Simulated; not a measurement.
A run for the program: R-CCSDT(Q)/cc-pVTZ on CH2 (SMILES [CH2]), 2S+1 = 1, a spin state set in the input, which need not be the lowest.

Input:
```yaml
crystal:
  periodic: [false, false, false]
  atoms:
    - {symbol: C, position_ang: [-0.00073440, 0.17502668, 0.00000000]}
    - {symbol: H, position_ang: [-0.86001445, -0.52869783, 0.00000000]}
    - {symbol: H, position_ang: [0.86442082, -0.52146225, 0.00000000]}
basis:
  gaussian:
    orbitals: cc-pVTZ
magnetization: {spin_polarized: false}
correlation: {method: ccsdt_q, electrons: outside_noble_gas}
scf: {omitted_lower_state_checks: [cluster_reference]}
```

**Question.** Give the final energy of this run.

**Answer.** -39.0624 hartree (reference determinant -38.8922, T1 diagnostic 0.010).

**Question.** How many basis functions does it have, and what does it roughly cost on one machine?

**Answer.** 58 functions; very roughly 12 core-seconds.
